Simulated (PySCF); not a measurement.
**BH2Cl− (SMILES [BH2-]Cl) at 6 levels**

Aim: a comparison of 6 runs (UB2PLYP/STO-3G, UM06-2X/STO-3G, UPBE0/STO-3G, UCCSDT/STO-3G, UCCSD(T)/STO-3G, FCI/STO-3G) of BH2Cl−. 

The calculation is run with PySCF 2.14.0.

13 further runs of the same task are left out: 13 set aside as unsound or not needed.

## Step 1: The structure to begin with

The species is BH2Cl− (4 atoms), meant as a doublet with charge -1. As SMILES, `[BH2-]Cl`. The B1–Cl2 distance was set to 5.385 Å, away from the relaxed value. At this shape a bond of the SMILES string is far longer than usual.

Bond lengths: B1–H3 1.212 Å, B1–H4 1.212 Å. Angles: H3–B1–H4 115.8°.

## Step 2: The energy at UB2PLYP/STO-3G (run 1)

The input, input.py:

```python
from pyscf import gto, dft, mp

mol = gto.M(
    atom=[
    ('B', (-2.705965, -0.656345, -2.536910)),
    ('Cl', (1.390160, 0.062360, 0.884750)),
    ('H', (-3.597195, -1.214575, -1.935010)),
    ('H', (-2.986685, 0.422475, -3.011750)),
],
    charge=-1,
    max_memory=1860,
    spin=1,
    basis='sto-3g',
    verbose=3,
)

calc0 = dft.UKS(mol, xc='0.53*HF + 0.47*B88, 0.73*LYP')
calc0.grids.level = 5
calc0.conv_tol = 1e-10
calc0.kernel()
if not calc0.converged:
    calc0 = calc0.newton().run(calc0.mo_coeff, calc0.mo_occ)

pt = mp.MP2(calc0, frozen=6).run()
etot = calc0.e_tot + 0.27 * pt.e_corr
print('PT2 part  %.8f' % (0.27 * pt.e_corr))
print('E(%s) = %.9f' % ('B2PLYP', etot))
```

The run is started by

```console
$ OMP_NUM_THREADS=1 python input.py
```

Output:

```text
WARN: HOMO -0.0498213907781605 >= LUMO -0.0498213907781603

converged SCF energy = -480.459937649295  <S^2> = 0.7507694  2S+1 = 2.0007693
E(UMP2) = -480.491557524744  E_corr = -0.0316198754488784
E(SCS-UMP2) = -480.497457901185  E_corr = -0.0375202518904762
PT2 part  -0.00853737
E(B2PLYP) = -480.468475016
```

It took 3.6 s on 1 thread of Arm Neoverse V2, shared host; peak memory 0.19 GiB.

## Step 3: A single-point energy at UM06-2X/STO-3G (run 2)

The input, job.py:

```python
from pyscf import gto, dft

system = gto.M(
    atom='''
B     -5.113533    -1.240312    -4.794065
Cl     2.627022     0.117843     1.671935
H     -6.797713    -2.295214    -3.656639
H     -5.644017     0.798362    -5.691383
''',
    basis='sto-3g',
    charge=-1,
    unit='bohr',
    verbose=4,
    spin=1,
    max_memory=1860,
)

ks = dft.UKS(system, xc='m06-2x')
ks.conv_tol = 1e-10
ks.grids.level = 5
ks.kernel()
if not ks.converged:
    ks = ks.newton().run(ks.mo_coeff, ks.mo_occ)

energy = ks.e_tot
print('E(%s) = %.9f' % ('M06-2X', energy))
```

The run is started by

```console
$ OMP_NUM_THREADS=1 python job.py
```

Output:

```text
PySCF version 2.14.0

[INPUT] num. atoms = 4
[INPUT] num. electrons = 25
[INPUT] charge = -1
[INPUT] spin (= nelec alpha-beta = 2S) = 1
[INPUT] symmetry False subgroup None
[INPUT] Mole.unit = bohr
[INPUT] Symbol           X                Y                Z      unit          X                Y                Z       unit  Magmom
[INPUT]  1 B     -2.705965130887  -0.656344844831  -2.536909945669 AA   -5.113533000000  -1.240312000000  -4.794065000000 Bohr   0.0
[INPUT]  2 Cl     1.390160174985   0.062359830066   0.884749900140 AA    2.627022000000   0.117843000000   1.671935000000 Bohr   0.0
[INPUT]  3 H     -3.597194805975  -1.214574942985  -1.935010027361 AA   -6.797713000000  -2.295214000000  -3.656639000000 Bohr   0.0
[INPUT]  4 H     -2.986685174445   0.422474976465  -3.011750182218 AA   -5.644017000000   0.798362000000  -5.691383000000 Bohr   0.0

nuclear repulsion = 16.0422208110142
number of shells = 10
number of NR pGTOs = 48
number of NR cGTOs = 16
basis = sto-3g
ecp = {}

[... 35 lines left out ...]
WARN: HOMO -0.0631322391571594 >= LUMO -0.06313223915716
[... 90 lines left out ...]
converged SCF energy = -480.706053410738  <S^2> = 0.82030083  2S+1 = 2.0691069
E(M06-2X) = -480.706053411
```

It took 8.7 s on 1 thread of Arm Neoverse V2, shared host; peak memory 0.2 GiB.

## Step 4: A single-point energy at UPBE0/STO-3G (run 3)

The input, input.py:

```python
from pyscf import gto, dft

mol = gto.Mole()
mol.atom = [
    ('B', (-2.705965, -0.656345, -2.536910)),
    ('Cl', (1.390160, 0.062360, 0.884750)),
    ('H', (-3.597195, -1.214575, -1.935010)),
    ('H', (-2.986685, 0.422475, -3.011750)),
]
mol.spin = 1
mol.verbose = 3
mol.max_memory = 1860
mol.charge = -1
mol.basis = 'sto-3g'
mol.build()

ks = dft.UKS(mol, xc='pbe0')
ks.conv_tol = 1e-10
ks.grids.level = 5
ks.kernel()
if not ks.converged:
    ks = ks.newton().run(ks.mo_coeff, ks.mo_occ)

e_tot = ks.e_tot
print(f'total energy: {e_tot:.8f} hartree')
```

The run is started by

```console
$ OMP_NUM_THREADS=1 python input.py
```

Output:

```text
WARN: HOMO -0.0854788601255485 >= LUMO -0.0854788601255561

WARN: HOMO 0.204785070448075 >= LUMO 0.204785340315591

SCF not converged.
SCF energy = -480.515894602726 after 50 cycles  <S^2> = 1.0777907  2S+1 = 2.304596
converged SCF energy = -480.522058322407  <S^2> = 0.93470839  2S+1 = 2.1768862
total energy: -480.52205832 hartree
```

Wall time 29 s (1 thread of Arm Neoverse V2, shared host); peak memory 0.35 GiB.

Runs 4 to 5 aren't shown in full; the table further down has their settings and results.

## Step 5: A single-point energy at FCI/STO-3G (run 6)

The input, job.py:

```python
from pyscf import gto, mcscf

mol = gto.Mole()
mol.atom = '''
B     -5.113533    -1.240312    -4.794065
Cl     2.627022     0.117843     1.671935
H     -6.797713    -2.295214    -3.656639
H     -5.644017     0.798362    -5.691383
'''
mol.unit = 'bohr'
mol.basis = 'sto-3g'
mol.spin = 1
mol.verbose = 4
mol.max_memory = 1860
mol.charge = -1
mol.build()

mf = mol.ROHF()
mf.conv_tol = 1e-10
mf.kernel()
if not mf.converged:
    mf = mf.newton().run(mf.mo_coeff, mf.mo_occ)

cas = mcscf.CASCI(mf, mf.mo_coeff.shape[-1] - 6, (mol.nelec[0] - 6, mol.nelec[1] - 6))  # full CI above the frozen core
cas.fix_spin_(ss=0.75)
cas.kernel()
e_tot = cas.e_tot
print(f'total energy: {e_tot:.8f} hartree')
```

The run is started by

```console
$ OMP_NUM_THREADS=1 python job.py
```

Output:

```text
PySCF version 2.14.0

[INPUT] num. atoms = 4
[INPUT] num. electrons = 25
[INPUT] charge = -1
[INPUT] spin (= nelec alpha-beta = 2S) = 1
[INPUT] symmetry False subgroup None
[INPUT] Mole.unit = bohr
[INPUT] Symbol           X                Y                Z      unit          X                Y                Z       unit  Magmom
[INPUT]  1 B     -2.705965130887  -0.656344844831  -2.536909945669 AA   -5.113533000000  -1.240312000000  -4.794065000000 Bohr   0.0
[INPUT]  2 Cl     1.390160174985   0.062359830066   0.884749900140 AA    2.627022000000   0.117843000000   1.671935000000 Bohr   0.0
[INPUT]  3 H     -3.597194805975  -1.214574942985  -1.935010027361 AA   -6.797713000000  -2.295214000000  -3.656639000000 Bohr   0.0
[INPUT]  4 H     -2.986685174445   0.422474976465  -3.011750182218 AA   -5.644017000000   0.798362000000  -5.691383000000 Bohr   0.0

nuclear repulsion = 16.0422208110142
number of shells = 10
number of NR pGTOs = 48
number of NR cGTOs = 16
basis = sto-3g
ecp = {}

[... 47 lines left out ...]
converged SCF energy = -479.888139847118
[... 1 line left out ...]
******** <class 'pyscf.mcscf.casci.CASCI'> ********
CAS (7e+6e, 10o), ncore = 6, nvir = 0
natorb = False
canonicalization = True
sorting_mo_energy = False
******** <class 'pyscf.fci.addons.SpinPenaltyFCISolver'> ********
max. cycles = 200
conv_tol = 1e-08
davidson only = True
linear dependence = 1e-12
level shift = 0.001
max iter space = 12
nroots = 1
pspace_size = 400
spin = None
Density matrix diagonal elements [1.9749096  1.99999942 1.97397672 1.99999982 2.         2.
 0.99715718 0.01214372 0.02086188 0.02095166]
CASCI converged
CASCI E = -479.927317256769  E(CI) = -24.3537612925844  S^2 = 0.7500000
total energy: -479.92731726 hartree
```

Wall time 0.93 s (1 thread of Arm Neoverse V2, shared host); peak memory 0.12 GiB.

## Step 6: Overview of the runs

```
run            level  frozen core orbitals  integration grid  energy (Eh)  HOMO energy (eV)  LUMO energy (eV)   ⟨S²⟩  wall time
  1   UB2PLYP/STO-3G                     6                 5  -480.468475              4.12              5.82  0.751      3.6 s
  2   UM06-2X/STO-3G                     –                 5  -480.706053              3.65              5.15  0.820      8.7 s
  3     UPBE0/STO-3G                     –                 5  -480.522058              4.00              4.70  0.935       29 s
  4    UCCSDT/STO-3G                     6                 –  -479.927311              1.62              9.09  0.751      1.2 s
  5  UCCSD(T)/STO-3G                     6                 –  -479.927136              1.62              9.09  0.751     0.77 s
  6       FCI/STO-3G                     6                 –  -479.927317                 –                 –      –     0.93 s
```

## Step 7: Results

| quantity | value |
| --- | --- |
| run 6: total energy | -479.92732 Eh |
| run 6: correlation energy (6 core orbitals frozen) | -39.2 mEh |

Against full CI in this basis: UCCSDT +0.0 mEh; UCCSD(T) +0.2 mEh. Totals of different functionals can't be ranked against each other. In runs 1, 2, 3, 4, 5, 6 the basis is minimal, so the values are rough. Spin contamination of the reference: run 3 ⟨S²⟩ = 0.93. All runs together took 44 s, the longest 29 s.
